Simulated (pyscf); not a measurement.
Structures and frequencies: ωB97X-D3(BJ)/def2-SVP in PySCF.

### Question
For the elementary gas-phase step O=Nb(F)(F)–F + H₂ → O=NbH(F)–F + HF (singlet surface; F–Nb, H–H broken, H–Nb, F–H formed), what barrier and reaction energy does ωB97M-D3(BJ)/def2-TZVP give, measured from the separated reactants?

### Answer
ΔE‡ = 35.7 kcal/mol, ΔE = +38.3 kcal/mol. Zero-point energy shifts the barrier by +2.9 kcal/mol. It is a four-centre exchange, with an imaginary mode of 563i cm⁻¹. On the product side the descent ends in an adduct with a F–Nb contact, 7.4 kcal/mol under the separated species and 3.3 kcal/mol under the saddle at ωB97X-D3(BJ)/def2-TZVP. At ωB97M-D3(BJ) the saddle lies under the separated products, which points to a path from their complex (located at ωB97X-D3(BJ) alone), and parting the products costs more than the saddle. What is counted as broken (F–Nb) persists as a longer contact in the product adduct; parting that adduct is a step of its own. At the saddle there is also a short H–Nb contact that neither side keeps. This is the saddle that the search found; another between the same sides may lie lower. Elements past Kr carry the def2 core potentials, without spin-orbit coupling.
